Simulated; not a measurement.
Gas-phase electronic energies from the program, PBE0-D4/def2-TZVP geometries. CCSD(T)/CBS is the MP2 limit (def2-TZVPP, def2-QZVPP) plus CCSD(T) − MP2 in def2-TZVPP, frozen cores. This one scheme is used for every species. Functionals use def2-TZVPP. B3LYP here is the variant with VWN-RPA as its local correlation; programs differ in this. HSE06 is defined as in plane-wave codes. Each species was taken in one conformer, which may not be the lowest.

Reaction (substitution at a C–C bond): `OC(O)(Cl)C=S` + H–F → `OC(O)(F)Cl` + `C=S`

```tsv
level	ΔE (kJ/mol)	difference from CCSD(T)/CBS
PBE-D4	49.6	5.8
revPBE-D4	54.5	10.7
BLYP-D4	47.1	3.3
r2SCAN-D4	40.2	-3.6
B97M-V	32.9	-10.9
PBE0-D4	42.8	-1.0
B3LYP-D4	40.3	-3.5
r2SCAN0-D4	36.7	-7.1
HSE06-D4	43.0	-0.8
BHLYP-D4	30.6	-13.2
ωB97X-V	26.8	-17.0
ωB97M-V	30.6	-13.2
B2PLYP	34.7	-9.1
PBE-QIDH	40.6	-3.2
PBE	41.4	-2.4
revPBE	35.5	-8.3
BLYP	30.2	-13.6
PBE0	35.6	-8.2
B3LYP	27.2	-16.6
r2SCANh	36.4	-7.4
r2SCAN0	34.1	-9.7
HSE06	36.1	-7.7
BHLYP	19.9	-23.9
CAM-B3LYP	22.2	-21.6
LC-ωPBE	25.0	-18.8
RPA@PBE/def2-TZVPP	30.2	-13.6
HF/def2-SVP	-8.0	-51.8
MP2/def2-SVP	30.4	-13.4
CCSD/def2-SVP	13.3	-30.5
CCSD(T)/def2-SVP	18.2	-25.6
HF/def2-TZVPP	-0.5	-44.3
MP2/def2-TZVPP	53.3	9.5
SCS-MP2/def2-TZVPP	39.9	-3.9
CCSD/def2-TZVPP	30.0	-13.8
CCSD(T)/def2-TZVPP	37.5	-6.3
HF/def2-QZVPP	-0.4	-44.2
MP2/def2-QZVPP	56.9	13.1
SCS-MP2/def2-QZVPP	43.5	-0.3
HF/CBS(def2)	-0.4	-44.2
CCSD/CBS(def2)	36.3	-7.5
CCSD(T)/CBS	43.8	0
```

(1) What do rigid-rotor, harmonic-oscillator terms from PBE0-D4/def2-TZVP frequencies (298.15 K, 1 bar) make of the CCSD(T)/CBS value? (Estimate.)

Largest T1 diagnostic among the species: 0.016.

## Answers

(1) The program gave: ΔZPE = +2.0 kJ/mol, ΔH = +43.4 kJ/mol, ΔS = 21 J/(mol·K), ΔG = +37.3 kJ/mol.

Leaving LDA and LC-ωPBE aside and taking each functional with its dispersion term where it has one, the values spread over 27.7 kJ/mol, from ωB97X-V to revPBE-D4. LDA lies +12.7 kJ/mol from PBE without D4. From BLYP to BHLYP (50 % exact exchange), in def2-TZVPP and without D4, ΔE moves by −10.3 kJ/mol.

CCSD(T)/CBS has its own doubt, a few kJ/mol and more with outer-core shells, so smaller differences from it don't rank the levels.

Wall-clock times of runs on species here (2 to 9 atoms): revPBE-D4/def2-TZVPP single point (4 runs), 0.15 to 2.6 s each; PBE0-D4/def2-TZVPP single point (4 runs), 0.15 to 4.1 s each; LC-wPBE/def2-TZVPP single point (3 runs), 0.75 to 3.4 s each; wB97X-V/def2-TZVPP single point (4 runs), 0.4 to 9.5 s each; PBE0-D4/def2-TZVP relaxation (4 runs), 0.76 to 64 s each; PBE0-D4/def2-TZVP vibrational analysis (4 runs), 1.2 s to 3 min each. They ran on 2 to 4 threads of Arm Neoverse V1 or Arm Neoverse V2 (where recorded). Some hosts were shared with other jobs. The program was a development build.
